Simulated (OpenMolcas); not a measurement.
**C5H10 (2-methyl-2-butene), step by step**

Wanted: the energy (singlet C5H10, HF/ANO-S-MB), then the vertical excitations (singlet C5H10, CASSCF(4,4)/ANO-S-VDZP), then the vertical excitations (singlet C5H10, CASPT2(4,4)/ANO-S-VDZP), then the energy (singlet C5H10, CASPT2(4,4)/ANO-S-VDZP) of C5H10. 

The calculation is run with OpenMolcas 26.06.

### 1 The system as given

The species is C5H10 (15 atoms), meant as a singlet with charge 0. As SMILES, `CC=C(C)C`. The coordinates come from a GFN2-xTB relaxation.

Bond lengths: C1–C2 1.495 Å, C2–C3 1.327 Å, C3–C4 1.502 Å, C3–C5 1.500 Å, C1–H6 1.090 Å, C1–H7 1.090 Å, C1–H8 1.085 Å, C2–H9 1.084 Å, C4–H10 1.090 Å, C4–H11 1.090 Å, C4–H12 1.087 Å, C5–H13 1.090 Å, C5–H14 1.090 Å, C5–H15 1.085 Å. Some angles: C1–C2–C3 128.4°, C2–C3–C4 121.0°, C2–C3–C5 125.6°, C4–C3–C5 113.4°, C1–C2–H9 113.5°, C3–C2–H9 118.1°, C2–C1–H6 109.8°, C2–C1–H7 109.8°, C2–C1–H8 112.7°, C3–C4–H10 110.3°.

### 2 A single-point energy at HF/ANO-S-MB (run 1)

step1.input reads:

```
>>> EXPORT MOLCAS_PRINT=2

&gateway
  coord
  15
  angstrom
  C       -1.630230       0.181310       1.335770
  C       -0.306490      -0.369130       0.913090
  C        0.378080      -0.112830      -0.194330
  C        1.707170      -0.764510      -0.450760
  C       -0.052570       0.815470      -1.290980
  H       -2.344670      -0.632400       1.463340
  H       -1.530250       0.684220       2.297800
  H       -2.038300       0.887810       0.619940
  H        0.120080      -1.064160       1.627110
  H        1.674620      -1.337210      -1.377410
  H        2.483920      -0.007370      -0.559450
  H        1.984630      -1.431820       0.360880
  H        0.686690       1.606270      -1.418420
  H       -0.117130       0.270080      -2.232510
  H       -1.015540       1.274270      -1.094070
  basis
  ANO-S-MB
  group
  NoSym

&seward

&scf
  prorbitals
  1 1
```

Command:

```console
$ export MOLCAS_MEM=1860
$ pymolcas step1.input > step1.log
```

The log of the run (excerpt; [...] marks lines left out):

```text
--- Start Module: gateway ---
[...]
--- Stop Module: gateway /rc=_RC_ALL_IS_WELL_ ---
--- Start Module: seward ---
[...]
      Basis functions           35
--- Stop Module: seward /rc=_RC_ALL_IS_WELL_ ---
[...]
--- Start Module: scf ---
[...]
       Convergence after   9 Iterations
[...]
::    Total SCF energy                               -194.6954546418
[...]
      Total spin, S                                     0.0000000000
[...]
      Total electronic charge=   40.000000
      Total            charge=   -0.000000
[...]
      Dipole Moment (debye):
      Origin of the operator (angstrom)=    0.0151   -0.0392    0.0491
                   X=  6.6693E-02               Y=  8.1518E-02               Z= -1.9991E-01           Total=  2.2596E-01
      Quadrupole Moment (debye*angstrom):
[...]
--- Stop Module: scf /rc=_RC_ALL_IS_WELL_ ---
[...]
```

Wall time 3 s (1 thread of Arm Neoverse V1, shared host); peak memory 0.37 GiB.

### 3 The vertical excitations at CASSCF(4,4)/ANO-S-VDZP (RICD fitting, 3 states averaged) (run 2)

step2.inp reads:

```
* C5H10 CASSCF
>>> EXPORT MOLCAS_PRINT=2

&GATEWAY
 Coord
 15
 angstrom
 C       -1.630230       0.181310       1.335770
 C       -0.306490      -0.369130       0.913090
 C        0.378080      -0.112830      -0.194330
 C        1.707170      -0.764510      -0.450760
 C       -0.052570       0.815470      -1.290980
 H       -2.344670      -0.632400       1.463340
 H       -1.530250       0.684220       2.297800
 H       -2.038300       0.887810       0.619940
 H        0.120080      -1.064160       1.627110
 H        1.674620      -1.337210      -1.377410
 H        2.483920      -0.007370      -0.559450
 H        1.984630      -1.431820       0.360880
 H        0.686690       1.606270      -1.418420
 H       -0.117130       0.270080      -2.232510
 H       -1.015540       1.274270      -1.094070
 Basis
 ANO-S-MB
 Group
 NoSym

&SEWARD

&RASSCF
 FileOrb
 $CurrDir/step1.ScfOrb
 Spin
 1
 Nactel
 4 0 0
 Inactive
 18
 Ras2
 4
 CIRoot
 3 3 1
 OrbListing
 Nothing
>>> COPY $Project.RunFile RUNFIL1
>>> COPY $Project.RasOrb INPORB

&GATEWAY
 Coord
 15
 angstrom
 C       -1.630230       0.181310       1.335770
 C       -0.306490      -0.369130       0.913090
 C        0.378080      -0.112830      -0.194330
 C        1.707170      -0.764510      -0.450760
 C       -0.052570       0.815470      -1.290980
 H       -2.344670      -0.632400       1.463340
 H       -1.530250       0.684220       2.297800
 H       -2.038300       0.887810       0.619940
 H        0.120080      -1.064160       1.627110
 H        1.674620      -1.337210      -1.377410
 H        2.483920      -0.007370      -0.559450
 H        1.984630      -1.431820       0.360880
 H        0.686690       1.606270      -1.418420
 H       -0.117130       0.270080      -2.232510
 H       -1.015540       1.274270      -1.094070
 Basis
 ANO-S-VDZP
 Group
 NoSym
 RICD

&SEWARD
>>> COPY $Project.RunFile RUNFIL2

&EXPBAS

&RASSCF
 FileOrb
 $Project.ExpOrb
 Spin
 1
 Nactel
 4 0 0
 Inactive
 18
 Ras2
 4
 CIRoot
 3 3 1
 OrbListing
 Nothing
 OrbAppear
 Compact
```

Command:

```console
$ export MOLCAS_MEM=1860
$ pymolcas step2.inp > step2.log
```

The log of the run (excerpt; [...] marks lines left out):

```text
--- Start Module: gateway ---
[...]
--- Stop Module: gateway /rc=_RC_ALL_IS_WELL_ ---
[...]
      Basis functions           35
[...]
      Number of active orbitals                  4
[...]
      Spin quantum number                      0.0
[...]
      Active orbitals                            4
[...]
      Number of CSFs                            20
[...]
      Number of root(s) required                 3
[...]
      Convergence after 33 iterations
[...]
      printout of CI-coefficients larger than  0.05 for root  1
      energy=    -194.725607
      conf/sym  1111     Coeff  Weight
             1  2200  -0.97664 0.95383
             6  2020   0.20098 0.04039
            14  0202   0.05832 0.00340
[...]
      Natural orbitals and occupation numbers for root  1
      sym 1:   1.992055   1.918090   0.082000   0.007855
      Natural orbitals and occupation numbers for root  2
      sym 1:   1.004833   1.994558   0.996046   0.004562
      Natural orbitals and occupation numbers for root  3
      sym 1:   1.988525   0.846151   1.153969   0.011355
      ************************************************************************************************************************
      *                                                    Final results                                                     *
[...]
::    RASSCF root number  1 Total energy:   -194.72560669
::    RASSCF root number  2 Total energy:   -194.31651458
::    RASSCF root number  3 Total energy:   -194.30492951
[...]
      Basis functions          120
[...]
--- Start Module: expbas ---
[...]
      Convergence after 33 iterations
[...]
      Natural orbitals and occupation numbers for root  1
      sym 1:   1.991641   1.949298   0.050871   0.008190
      Natural orbitals and occupation numbers for root  2
      sym 1:   1.987002   0.777116   1.223427   0.012456
      Natural orbitals and occupation numbers for root  3
      sym 1:   1.001434   1.998491   0.998792   0.001283
      ************************************************************************************************************************
      *                                                    Final results                                                     *
[...]
::    RASSCF root number  1 Total energy:   -195.20490366
::    RASSCF root number  2 Total energy:   -194.85947846
::    RASSCF root number  3 Total energy:   -194.82704255
[...]
      Total electronic charge=   40.000000
      Total            charge=   -0.000000
[...]
```

It took 26 s on 1 thread of Arm Neoverse V1, shared host; peak memory 0.37 GiB.

The roots found:

```csv
excited state,energy (eV)
1,9.399
2,10.282
```

Run 3 isn't shown in full; the table further down has it.

### 4 The distorted shape: a single-point energy at CASPT2(4,4)/ANO-S-VDZP (RICD fitting, ipea shift 0.25 Eh, pt2 variant SS) (run 4)

step4.input reads:

```
>>> EXPORT MOLCAS_PRINT=2

&gateway
 coord
 15
 angstrom
 C       -2.739111      -1.004881       1.526929
 C       -1.415371      -1.555321       1.104249
 C       -0.730801      -1.299021      -0.003171
 C        0.598289      -1.950701      -0.259601
 C       -1.161451      -0.370721      -1.099821
 H       -3.453551      -1.818591       1.654499
 H       -2.639131      -0.501971       2.488959
 H       -3.147181      -0.298381       0.811099
 H       -0.988801      -2.250351       1.818269
 H        0.565739      -2.523401      -1.186251
 H        1.375039      -1.193561      -0.368291
 H        0.875749      -2.618011       0.552039
 H        0.686690       1.606270      -1.418420
 H       -1.226011      -0.916111      -2.041351
 H       -2.124421       0.088079      -0.902911
 basis=ANO-S-VDZP
 group=NoSym
 ricd

&seward

&rasscf
 fileorb=$CurrDir/step2.RasOrb
 spin=1
 nactel=4 0 0
 inactive=18
 ras2=4
 orblisting=Nothing
 orbappear=Compact

&caspt2
 imaginary=0.2

&rassi
 nrofjobiphs=1 all
 iphnames
 JOBMIX
 ejob
```

Command:

```console
$ export MOLCAS_MEM=1860
$ pymolcas step4.input > step4.log
```

The log of the run (excerpt; [...] marks lines left out):

```text
--- Start Module: gateway ---
[...]
--- Stop Module: gateway /rc=_RC_ALL_IS_WELL_ ---
[...]
      Basis functions          120
[...]
      Number of active orbitals                  4
[...]
      Spin quantum number                      0.0
[...]
      Active orbitals                            4
[...]
      Number of CSFs                            20
[...]
      Number of root(s) required                 1
[...]
      Convergence after 15 iterations
[...]
      printout of CI-coefficients larger than  0.05 for root  1
      energy=    -194.999809
      conf/sym  1111     Coeff  Weight
             1  2200  -0.97754 0.95558
             6  2020   0.18784 0.03528
            14  0202   0.08358 0.00699
      Natural orbitals and occupation numbers for root  1
      sym 1:   1.983484   1.927070   0.073111   0.016335
      ************************************************************************************************************************
      *                                                    Final results                                                     *
[...]
::    RASSCF root number  1 Total energy:   -194.99980859
[...]
      Total electronic charge=   40.000000
      Total            charge=   -0.000000
[...]
      Dipole Moment (debye):
      Origin of the operator (angstrom)=   -1.0779   -1.2083    0.2375
                   X= -2.6101E+00               Y= -3.3607E+00               Z=  1.5689E+00           Total=  4.5352E+00
      Quadrupole Moment (debye*angstrom):
[...]
--- Start Module: caspt2 ---
[...]
      E2 (Variational):          -0.6831577962
      Total energy:            -195.6829663871
[...]
      Reference weight:           0.78103
[...]
::    CASPT2 Root  1     Total energy:   -195.68296639
[...]
--- Stop Module: caspt2 /rc=_RC_ALL_IS_WELL_ ---
[...]
--- Start Module: rassi ---
[...]
 ###    WARNING: EJOB used when HEFF is available, possible                  ###
 ###    extra interaction between states is ignored!                         ###
 ###############################################################################
[...]
::    RASSI State    1     Total energy:    -195.68296638707127
[...]
  SPIN-FREE ENERGIES:
  (Shifted by EMIN (a.u.) =       -195.6829663871)
 SF State       Relative EMIN(au)   Rel lowest level(eV)    D:o, cm**(-1)
     1             0.0000000000        0.0000000000              0.0000
[...]
--- Stop Module: rassi /rc=_RC_ALL_IS_WELL_ ---
[...]
```

It took 16 s on 1 thread of Arm Neoverse V1, shared host; peak memory 0.11 GiB.

### 5 Overview of the runs

```csv
run,level,integral approximation,task,partner,energy (Eh),dipole moment (D) of the reference,wall time
1,HF/ANO-S-MB,none,energy,base,-194.695455,0.23,3 s
2,"CASSCF(4,4)/ANO-S-VDZP (RICD fitting, 3 states averaged)",RICD,excited,base,-195.204904,0.20,26 s
3,"CASPT2(4,4)/ANO-S-VDZP (RICD fitting, ipea shift 0.25 Eh, pt2 variant MS, 3 states averaged)",RICD,excited,base,-195.882501,0.20,19 s
4,"CASPT2(4,4)/ANO-S-VDZP (RICD fitting, ipea shift 0.25 Eh, pt2 variant SS)",RICD,energy,C5–H13 2.72 Å,–,–,16 s
```

### 6 What came out

| quantity | value |
| --- | --- |
| run 3, CASPT2(4,4)/ANO-S-VDZP: energy of the lowest of 3 roots | -195.88250 Eh |
| run 3, CASPT2(4,4)/ANO-S-VDZP: dipole moment (CASSCF density) | 0.20 D |
| run 3, CASPT2(4,4)/ANO-S-VDZP: lowest excitation energy within this active space | 7.73 eV |

**Reading.** In run 1 the basis is minimal, so the values are rough. All runs together took 64 s, the longest 26 s. 1 of the 4 runs ended normally but are set aside, since settings or state are in doubt.
